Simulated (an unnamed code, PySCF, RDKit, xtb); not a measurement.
**Isomers of C2H3FO, a sample narrowed down**

A sample of isomers of C2H3FO is drawn. Aim: find which of them has the lowest free energy at 298.15 K, then its properties. The sample is small against all isomers, and the most stable one of this formula need not be in it.

Plan: many cheap relaxations first (GFN2-xTB), then density-functional screening, relaxation at B3LYP/def2-SVP, vibrations and a final energy. The numbers are computed, not measured.

## (1) Possible bonding patterns

Isomers were taken from a list of plausible structures; this is a sample, not all of them. That gives 3 candidates.

```
label   SMILES     spin
 c163  O/C=C\F  singlet
 c183  O/C=C/F  singlet
 c770  C=C(O)F  singlet
```

Candidates are built by distance geometry, with a force field where one applies, in up to four conformers (letters a to d).

## (2) Search with GFN2-xTB

All 3 starts are relaxed the same way. One of them, c183a (taken from a list of positional isomers, embedded by distance geometry and MMFF94), in full:

File start.xyz:

```xyz
7
c183a
C      0.051267    -0.276432     1.406125
C     -0.324923     0.995974     1.599595
F      0.156017     2.050319     0.868375
O     -0.308799    -1.336404     2.126937
H     -0.918197    -1.027292     2.884470
H      0.681184    -0.515483     0.577797
H     -0.954476     1.368846     2.502534
```

On the command line:

```sh
$ xtb start.xyz --gfn 2 --opt
```

What it wrote, shortened:

```text
* xtb version 6.7.1
[...]
          :  # basis functions                  19          :
[...]
          :  # electrons                        24          :
[...]
          :  Hamiltonian                  GFN2-xTB          :
[...]
          :  net charge                          0          :
          :  unpaired electrons                  0          :
[...]
   *** convergence criteria satisfied after 10 iterations ***
[...]
   *** GEOMETRY OPTIMIZATION CONVERGED AFTER 6 ITERATIONS ***
[...]
   *** convergence criteria satisfied after 3 iterations ***
[...]
         ::                     SUMMARY                     ::
         :::::::::::::::::::::::::::::::::::::::::::::::::::::
         :: total energy             -14.571566331214 Eh    ::
         :: gradient norm              0.000544871024 Eh/a0 ::
         :: HOMO-LUMO gap              5.089670306608 eV    ::
         ::.................................................::
         :: SCC energy               -14.696873090360 Eh    ::
         :: -> isotropic ES            0.028555415280 Eh    ::
         :: -> anisotropic ES          0.000378590833 Eh    ::
         :: -> anisotropic XC         -0.002251751012 Eh    ::
         :: -> dispersion             -0.002280534255 Eh    ::
         :: repulsion energy           0.125306759146 Eh    ::
         :: add. restraining           0.000000000000 Eh    ::
         :: total charge              -0.000000000000 e     ::
         :::::::::::::::::::::::::::::::::::::::::::::::::::::
[...]
        12        2.0000           -0.4012263             -10.9179 (HOMO)
        13                         -0.2141843              -5.8283 (LUMO)
[...]
     #   Z          covCN         q      C6AA      α(0)
     1   6 C        2.763     0.081    26.168     8.377
     2   6 C        2.691     0.070    26.412     8.411
     3   9 F        0.787    -0.224    11.489     4.004
     4   8 O        1.659    -0.364    20.169     6.063
     5   1 H        0.805     0.303     0.713     1.326
     6   1 H        0.926     0.084     1.937     2.177
     7   1 H        0.926     0.050     2.314     2.379
[...]
     #   Z sym  total        # sym  WBO       # sym  WBO       # sym  WBO
 ---------------------------------------------------------------------------
     1   6 C    3.939 --     2 C    1.805     4 O    1.100     6 H    0.952
     2   6 C    3.859 --     1 C    1.805     3 F    0.962     7 H    0.957
                             4 O    0.132
     3   9 F    1.080 --     2 C    0.962
     4   8 O    2.147 --     1 C    1.100     5 H    0.888     2 C    0.132
     5   1 H    0.908 --     4 O    0.888
     6   1 H    0.993 --     1 C    0.952
     7   1 H    0.997 --     2 C    0.957
 ---------------------------------------------------------------------------
[...]
molecular dipole:
                 x           y           z       tot (Debye)
 q only:       -0.356      -0.400       0.566
   full:       -0.493      -0.308       0.737       2.386
molecular quadrupole (traceless):
[...]
          | TOTAL ENERGY              -14.571566331214 Eh   |
          | GRADIENT NORM               0.000544871024 Eh/α |
          | HOMO-LUMO GAP               5.089670306608 eV   |
           -------------------------------------------------
[...]
```

## (3) Distinct minima at GFN2-xTB

3 of the 3 relaxations converged. 3 distinct structures remain:

```
label  start  SMILES after     spin  energy (kcal/mol)
c770a  drawn       C=C(O)F  singlet                0.0
c183a  drawn       O/C=C/F  singlet                6.3
c163a  drawn       O/C=C\F  singlet               11.5
```

## (4) Single points on the low minima

A choice of the minima (the low ones first, few conformers of a pattern, up to a cap) and the lowest that fell apart get a single point at r2SCAN-D4/def2-SVP on the tight-binding geometry, and one at HF/STO-3G for comparison. Some singlets are also tried as triplets at the same geometry (label ending in t). The first, c770a:

File input.yaml:

```yaml
crystal:
  periodic: [false, false, false]
  atoms:
    - {symbol: C, position_ang: [-0.057838, -0.870493, 1.764692]}
    - {symbol: C, position_ang: [-0.216150, 0.426150, 1.588503]}
    - {symbol: F, position_ang: [0.194853, 1.030370, 0.446884]}
    - {symbol: O, position_ang: [-0.767458, 1.288445, 2.447837]}
    - {symbol: H, position_ang: [0.401916, -1.470299, 1.005523]}
    - {symbol: H, position_ang: [-0.388318, -1.333929, 2.671879]}
    - {symbol: H, position_ang: [-0.773088, 2.176481, 2.068183]}
basis:
  gaussian: {orbitals: def2-SVP}
hamiltonian: {xc: {name: r2SCAN}, dispersion: d4}
scf: {lower_state_search: "off"}
output: {orbitals: {seedname: orbitals}}
```

On the command line:

```sh
$ dft run input.yaml --threads 2 --pin off --max-ram 5220MiB --events-out events.jsonl --progress --plain --runs-dir runs
```

What it wrote, shortened:

```text
Warning: RAYON_NUM_THREADS=2 ignored (pool sized by the plan → 2); use --threads N
Functional definition: r2SCAN
  name "r2SCAN"
[...]
781 factors; their error is unknown
[...]
mean field -6877.26061444 eV, -252.7346660061 hartree, gradient 2.9e-6 eV, S^2 0.000000; 0 other end points of the search recorded, 0 dependent functions left out
reference -6877.26062078 eV, -252.7346662389 hartree; 16, 16 occupied and 55, 55 virtual orbitals, 781 factors
Total energy: -6877.28130537 eV, -252.7354263836 hartree
Checks for a lower state left out: stability, starts, cluster_reference, orbital_swaps, neighbouring_geometries, increment
```

It took 0.87 s on 2 threads of Intel Xeon Platinum 8375C at 2.90GHz (Ice Lake), shared host.

Relative energies in kcal/mol, each column from its lowest structure that stays in one piece:

```
 label   SMILES     spin  GFN2-xTB  HF/STO-3G  r2SCAN-D4/def2-SVP
 c770a  C=C(O)F  singlet       0.0        0.0                 0.0
 c183a  O/C=C/F  singlet       6.3        8.1                12.4
 c163a  O/C=C\F  singlet      11.5        9.8                12.8
c770at  C=C(O)F  triplet         –          –               105.5
c183at  O/C=C/F  triplet         –          –               108.6
```

## (5) Relaxing the best candidates

3 candidates are relaxed at B3LYP/def2-SVP (chosen among the lowest in one piece). The first, c770a:

Edit input.yaml of step 4 so:

```diff
@@ -12,4 +12,4 @@
   gaussian: {orbitals: def2-SVP}
-hamiltonian: {xc: {name: r2SCAN}, dispersion: d4}
-scf: {lower_state_search: "off"}
-output: {orbitals: {seedname: orbitals}}
+hamiltonian: {xc: {name: B3LYP}}
+scf: {lower_state_search: off}
+relax: {f_tol: 0.003}
```

On the command line:

```sh
$ dft run input.yaml --threads 2 --pin off --max-ram 5220MiB --events-out events.jsonl --progress --plain --runs-dir runs
```

What it wrote, shortened:

```text
Warning: RAYON_NUM_THREADS=2 ignored (pool sized by the plan → 2); use --threads N
[...]
Functional definition: B3LYP
  name "B3LYP"
[...]
781 factors; integrals over basis functions are off by at most 2.7e-4 eV
[...]
mean field -6880.75233804 eV, -252.8629844815 hartree, gradient 7.9e-7 eV, S^2 0.000000; 0 other end points of the search recorded, 0 dependent functions left out
[...]
reference -6880.75250447 eV, -252.8629905978 hartree; 16, 16 occupied and 55, 55 virtual orbitals, 781 factors
relax step   1: F+E_penalty+E_count = -6880.75233804 eV  Δ(F+E_penalty+E_count) = +0.000e0 eV  max|allowed force component| = 8.173e-1 eV/Å  Δτ_max = 0.0000 Å  (14 SCF iters, accepted)
[...]
relax step   5: F+E_penalty+E_count = -6880.77521715 eV  Δ(F+E_penalty+E_count) = -5.485e-5 eV  max|allowed force component| = 7.631e-3 eV/Å  Δτ_max = 0.0035 Å  (14 SCF iters, accepted)
[...]
relax step   6: F+E_penalty+E_count = -6880.77521867 eV  Δ(F+E_penalty+E_count) = -1.523e-6 eV  max|allowed force component| = 2.527e-3 eV/Å  Δτ_max = 0.0014 Å  (13 SCF iters, accepted)
Total energy: -6880.77538597 eV, -252.8638314774 hartree
Atom 0 at    -0.056415    -0.878442     1.766038 Å, force    -0.000194    -0.000240     0.000642 eV/Å
Atom 1 at    -0.215886     0.430722     1.581990 Å, force     0.000053    -0.000336    -0.000077 eV/Å
Atom 2 at     0.184976     1.047228     0.458247 Å, force    -0.000039    -0.000067    -0.000051 eV/Å
Atom 3 at    -0.772525     1.289145     2.446931 Å, force    -0.000152    -0.002172     0.000937 eV/Å
Atom 4 at     0.412417    -1.479563     0.989512 Å, force     0.000179     0.000032    -0.000284 eV/Å
Atom 5 at    -0.396350    -1.337664     2.692598 Å, force     0.000082     0.000256    -0.000337 eV/Å
Atom 6 at    -0.762299     2.175300     2.058184 Å, force     0.000072     0.002527    -0.000830 eV/Å
Dipole moment:    -0.040913     0.239705    -0.010445 e Å
Checks for a lower state left out: stability, starts, cluster_reference, orbital_swaps, neighbouring_geometries, increment
```

Wall time 7.8 s (2 threads of Intel Xeon Platinum 8375C at 2.90GHz (Ice Lake), shared host).

Energy change by step (eV): 0.0000, -0.0199, -0.0226, -0.0228, -0.0229, -0.0229.

After the run. Bond lengths: C1–C2 1.332 Å, C2–F3 1.343 Å, C2–O4 1.340 Å, C1–H5 1.088 Å, C1–H6 1.089 Å, O4–H7 0.968 Å. Angles: C1–C2–F3 122.1°, C1–C2–O4 126.2°, F3–C2–O4 111.7°, C2–C1–H5 119.7°, C2–C1–H6 119.7°, C2–O4–H7 108.8°, H5–C1–H6 120.6°.

## (6) After refinement

```
label     spin  r2SCAN-D4/def2-SVP (kcal/mol)  B3LYP/def2-SVP, relaxed (kcal/mol)   time
c770a  singlet                            0.0                                 0.0  7.8 s
c183a  singlet                           12.4                                11.2  5.7 s
c163a  singlet                           12.8                                11.7  7.5 s
```

c770a: Bond lengths: C1–C2 1.332 Å, C2–F3 1.343 Å, C2–O4 1.340 Å, C1–H5 1.088 Å, C1–H6 1.089 Å, O4–H7 0.968 Å. Angles: C1–C2–F3 122.1°, C1–C2–O4 126.2°, F3–C2–O4 111.7°, C2–C1–H5 119.7°, C2–C1–H6 119.7°, C2–O4–H7 108.8°, H5–C1–H6 120.6°.

c183a: Bond lengths: C1–C2 1.336 Å, C2–F3 1.345 Å, C1–O4 1.356 Å, O4–H5 0.968 Å, C1–H6 1.093 Å, C2–H7 1.095 Å. Angles: C1–C2–F3 121.0°, C2–C1–O4 126.3°, C1–C2–H7 125.3°, F3–C2–H7 113.7°, C2–C1–H6 120.7°, O4–C1–H6 113.0°, C1–O4–H5 110.0°.

c163a: Bond lengths: C1–C2 1.336 Å, C2–F3 1.340 Å, C1–O4 1.358 Å, O4–H5 0.963 Å, C1–H6 1.095 Å, C2–H7 1.092 Å. Angles: C1–C2–F3 122.8°, C2–C1–O4 123.3°, C1–C2–H7 122.8°, F3–C2–H7 114.4°, C2–C1–H6 118.2°, O4–C1–H6 118.5°, C1–O4–H5 109.4°.

## (7) Are they minima? Harmonic frequencies

The lowest few go on as finalists. Harmonic vibrations at B3LYP/def2-SVP test each finalist and give the zero-point energy and the thermal terms. The first, c770a:

File input.yaml:

```yaml
basis:
  gaussian:
    orbitals: def2-SVP
crystal:
  periodic: [false, false, false]
  atoms:
    - {symbol: C, position_ang: [-0.056415, -0.878442, 1.766038]}
    - {symbol: C, position_ang: [-0.215886, 0.430722, 1.581990]}
    - {symbol: F, position_ang: [0.184976, 1.047228, 0.458247]}
    - {symbol: O, position_ang: [-0.772525, 1.289145, 2.446931]}
    - {symbol: H, position_ang: [0.412417, -1.479563, 0.989512]}
    - {symbol: H, position_ang: [-0.396350, -1.337664, 2.692598]}
    - {symbol: H, position_ang: [-0.762299, 2.175300, 2.058184]}
phonons: {}
hamiltonian:
  xc: {name: B3LYP}
scf:
  lower_state_search: "off"
```

On the command line:

```sh
$ dft run input.yaml --threads 2 --pin off --max-ram 5220MiB --events-out events.jsonl --progress --plain --runs-dir runs
```

What it wrote, shortened:

```text
Warning: RAYON_NUM_THREADS=2 ignored (pool sized by the plan → 2); use --threads N
Functional definition: B3LYP
  name "B3LYP"
[...]
781 factors; integrals over basis functions are off by at most 2.9e-4 eV
[...]
mean field -6880.77522222 eV, -252.8638254598 hartree, gradient 8.3e-7 eV, S^2 0.000000; 0 other end points of the search recorded, 0 dependent functions left out
[...]
reference -6880.77538923 eV, -252.8638315973 hartree; 16, 16 occupied and 55, 55 virtual orbitals, 781 factors
[...]
781 factors; integrals over basis functions are off by at most 2.9e-4 eV
mean field -6880.77516080 eV, -252.8638232025 hartree, gradient 1.8e-6 eV, S^2 0.000000; 0 other end points of the search recorded, 0 dependent functions left out
[...]
reference -6880.77532780 eV, -252.8638293397 hartree; 16, 16 occupied and 55, 55 virtual orbitals, 781 factors
[...]
781 factors; integrals over basis functions are off by at most 2.9e-4 eV
[...]
Total energy: -6880.77538923 eV, -252.8638315973 hartree
Atom 0 at    -0.056415    -0.878442     1.766038 Å, force    -0.000215    -0.000230     0.000689 eV/Å
Atom 1 at    -0.215886     0.430722     1.581990 Å, force     0.000053    -0.000304    -0.000084 eV/Å
Atom 2 at     0.184976     1.047228     0.458247 Å, force    -0.000017    -0.000076    -0.000098 eV/Å
Atom 3 at    -0.772525     1.289145     2.446931 Å, force    -0.000153    -0.002184     0.000940 eV/Å
Atom 4 at     0.412417    -1.479563     0.989512 Å, force     0.000175     0.000028    -0.000278 eV/Å
Atom 5 at    -0.396350    -1.337664     2.692598 Å, force     0.000094     0.000253    -0.000365 eV/Å
Atom 6 at    -0.762299     2.175300     2.058184 Å, force     0.000062     0.002512    -0.000805 eV/Å
Dipole moment:    -0.040913     0.239708    -0.010446 e Å
Vibrations: 116.09 443.14 537.27 639.19 713.82 783.46 929.86 966.71 1188.85 1374.52 1396.55 1799.10 3193.97 3304.66 3822.37 cm⁻¹, zero-point energy 1.314825 eV
Checks for a lower state left out: stability, starts, cluster_reference, orbital_swaps, neighbouring_geometries, increment
```

Wall time 40 s (2 threads of Intel Xeon Platinum 8375C at 2.90GHz (Ice Lake), shared host).

## (8) Zero-point energy and free-energy terms

At 298.15 K and 1 atm, ideal gas, rigid rotor and harmonic oscillator:

```
label   SMILES     spin  point group  lowest mode (cm⁻¹)  zero-point (kcal/mol)  G − E (kcal/mol)
c770a  C=C(O)F  singlet           Cs                 116                   30.3              13.5
c183a  O/C=C/F  singlet           Cs                 306                   30.8              14.3
c163a  O/C=C\F  singlet           Cs                 182                   30.8              14.0
```

## (9) Last filter: a higher level

Single points at CCSD(T)/def2-TZVP on the refined geometries decide the order.

c770a, CCSD(T)/def2-TZVP:

Edit input.yaml of step 7 so:

```diff
@@ -1,4 +1 @@
-basis:
-  gaussian:
-    orbitals: def2-SVP
 crystal:
@@ -13,6 +10,7 @@
     - {symbol: H, position_ang: [-0.762299, 2.175300, 2.058184]}
-phonons: {}
-hamiltonian:
-  xc: {name: B3LYP}
-scf:
-  lower_state_search: "off"
+basis:
+  gaussian:
+    orbitals: def2-TZVP
+correlation:
+  method: ccsd_t
+  frozen_orbitals: {C: 1, H: 0, O: 1, F: 1}
```

On the command line:

```sh
$ dft run input.yaml --threads 2 --pin off --max-ram 5220MiB --events-out events.jsonl --progress --plain --runs-dir runs
```

What it wrote, shortened:

```text
Warning: RAYON_NUM_THREADS=2 ignored (pool sized by the plan → 2); use --threads N
Functional definition: HF
  name "HF"
[...]
968 factors; integrals over basis functions are off by at most 1.2e-3 eV
[...]
mean field -6853.50559601 eV, -251.8616851804 hartree, gradient 2.6e-6 eV, S^2 0.000000; 0 other end points of the search recorded, 0 dependent functions left out
4 core orbitals not correlated: weight in the atoms' cores, before any rotation towards them, 1.000 or more for the frozen orbitals, at most 0.000 for the correlated occupied ones
reference -6853.50559601 eV, -251.8616851804 hartree; 12, 12 occupied and 126, 126 virtual orbitals, 968 factors
second order -21.70609006 eV of doubles, -0.00000000 eV of singles
cycle   1  -21.58134094 eV  change    1.2e-1 eV  update   9.6e-2
[...]
cycle   9  -22.16569969 eV  change   -1.2e-5 eV  update   1.9e-5
perturbative correction -0.84206621 eV, -0.0309453624 hartree
Total energy: -6876.51336191 eV, -252.7072049819 hartree
```

Run time: 19 s. Hardware: 2 threads of Intel Xeon Platinum 8375C at 2.90GHz (Ice Lake), shared host; peak memory 0.96 GiB.

## (10) c183a at CCSD(T)/def2-TZVP

File input.yaml:

```yaml
crystal:
  periodic: [false, false, false]
  atoms:
    - symbol: C
      position_ang: [0.041966, -0.248773, 1.413727]
    - symbol: C
      position_ang: [-0.301460, 1.021396, 1.647897]
    - symbol: F
      position_ang: [0.137875, 2.015418, 0.855172]
    - symbol: O
      position_ang: [-0.336570, -1.330337, 2.139149]
    - symbol: H
      position_ang: [-0.905828, -1.055598, 2.871925]
    - symbol: H
      position_ang: [0.688815, -0.505312, 0.570489]
    - symbol: H
      position_ang: [-0.942726, 1.362736, 2.467473]
basis:
  gaussian:
    orbitals: def2-TZVP
correlation:
  method: ccsd_t
  frozen_orbitals: {C: 1, H: 0, O: 1, F: 1}
```

On the command line:

```sh
$ dft run input.yaml --threads 2 --pin off --max-ram 5220MiB --events-out events.jsonl --progress --plain --runs-dir runs
```

What it wrote, shortened:

```text
Warning: RAYON_NUM_THREADS=2 ignored (pool sized by the plan → 2); use --threads N
Functional definition: HF
  name "HF"
[...]
971 factors; integrals over basis functions are off by at most 9.7e-4 eV
[...]
mean field -6852.99792225 eV, -251.8430285140 hartree, gradient 1.5e-6 eV, S^2 0.000000; 0 other end points of the search recorded, 0 dependent functions left out
4 core orbitals not correlated: weight in the atoms' cores, before any rotation towards them, 1.000 or more for the frozen orbitals, at most 0.000 for the correlated occupied ones
reference -6852.99792225 eV, -251.8430285140 hartree; 12, 12 occupied and 126, 126 virtual orbitals, 971 factors
second order -21.68706428 eV of doubles, -0.00000000 eV of singles
cycle   1  -21.58397570 eV  change    1.0e-1 eV  update   9.8e-2
[...]
cycle   9  -22.18514612 eV  change   -3.8e-6 eV  update   2.3e-5
perturbative correction -0.84323883 eV, -0.0309884556 hartree
Total energy: -6876.02630721 eV, -252.6893060519 hartree
```

Wall time 18 s (2 threads of Intel Xeon Platinum 8375C at 2.90GHz (Ice Lake), shared host); peak memory 0.96 GiB.

## (11) The ranking

Energies in kcal/mol from c770a; G adds the thermal terms to the CCSD(T)/def2-TZVP energy. The columns left of the relaxed level are at the tight-binding geometries.

```
label   SMILES     spin  GFN2-xTB  HF/STO-3G  r2SCAN-D4/def2-SVP  B3LYP/def2-SVP  HF/def2-TZVP  MP2/def2-TZVP  CCSD(T)/def2-TZVP     G  share at equilibrium     T1
c770a  C=C(O)F  singlet       0.0        0.0                 0.0             0.0           0.0            0.0                0.0   0.0               100.0 %  0.012
c163a  O/C=C\F  singlet      11.5        9.8                12.8            11.7          11.2           11.6               10.8  11.3               < 0.1 %  0.013
c183a  O/C=C/F  singlet       6.3        8.1                12.4            11.2          11.7           12.1               11.2  12.1               < 0.1 %  0.013
```

Lowest found: c770a, `C=C(O)F`, a singlet of point group Cs. Bond lengths: C1–C2 1.332 Å, C2–F3 1.343 Å, C2–O4 1.340 Å, C1–H5 1.088 Å, C1–H6 1.089 Å, O4–H7 0.968 Å. Angles: C1–C2–F3 122.1°, C1–C2–O4 126.2°, F3–C2–O4 111.7°, C2–C1–H5 119.7°, C2–C1–H6 119.7°, C2–O4–H7 108.8°, H5–C1–H6 120.6°.

```xyz
7

C    -0.0564   -0.8784    1.7660
C    -0.2159    0.4307    1.5820
F     0.1850    1.0472    0.4582
O    -0.7725    1.2891    2.4469
H     0.4124   -1.4796    0.9895
H    -0.3963   -1.3377    2.6926
H    -0.7623    2.1753    2.0582
```

## (12) Density, orbitals and dipole (PBE0/def2-TZVPD)

File input.yaml:

```yaml
crystal:
  periodic: [false, false, false]
  atoms:
    - {symbol: C, position_ang: [-0.056415, -0.878442, 1.766038]}
    - {symbol: C, position_ang: [-0.215886, 0.430722, 1.581990]}
    - {symbol: F, position_ang: [0.184976, 1.047228, 0.458247]}
    - {symbol: O, position_ang: [-0.772525, 1.289145, 2.446931]}
    - {symbol: H, position_ang: [0.412417, -1.479563, 0.989512]}
    - {symbol: H, position_ang: [-0.396350, -1.337664, 2.692598]}
    - {symbol: H, position_ang: [-0.762299, 2.175300, 2.058184]}
basis:
  gaussian:
    orbitals: def2-TZVPD
hamiltonian:
  xc: pbe0
output: {forces: true, orbitals: {seedname: orbitals}}
```

On the command line:

```sh
$ dft run input.yaml --threads 2 --pin off --max-ram 5220MiB --events-out events.jsonl --progress --plain --runs-dir runs
```

What it wrote, shortened:

```text
Warning: RAYON_NUM_THREADS=2 ignored (pool sized by the plan → 2); use --threads N
Functional definition: PBE0
  name "PBE0"
[...]
882 factors; their error is unknown
[...]
mean field -6881.69794011 eV, -252.8977347165 hartree, gradient 4.3e-5 eV, S^2 0.000000; 0 other end points of the search recorded, 0 dependent functions left out
[...]
reference -6881.69797651 eV, -252.8977360545 hartree; 16, 16 occupied and 165, 165 virtual orbitals, 882 factors
Total energy: -6881.69797651 eV, -252.8977360545 hartree
Atom 0 at    -0.056415    -0.878442     1.766038 Å, force    -0.038045     0.367262    -0.065876 eV/Å
Atom 1 at    -0.215886     0.430722     1.581990 Å, force     0.040545    -0.451065     0.094744 eV/Å
Atom 2 at     0.184976     1.047228     0.458247 Å, force    -0.082194    -0.106949     0.222353 eV/Å
Atom 3 at    -0.772525     1.289145     2.446931 Å, force     0.125094     0.041616    -0.291613 eV/Å
Atom 4 at     0.412417    -1.479563     0.989512 Å, force    -0.150366     0.204891     0.244216 eV/Å
Atom 5 at    -0.396350    -1.337664     2.692598 Å, force     0.104457     0.159029    -0.292013 eV/Å
Atom 6 at    -0.762299     2.175300     2.058184 Å, force     0.000508    -0.214784     0.088188 eV/Å
Dipole moment:    -0.037018     0.185210     0.003278 e Å
```

Wall time 2.7 s (2 threads of Intel Xeon Platinum 8375C at 2.90GHz (Ice Lake), shared host).

(Continued in part 2 of 2.)
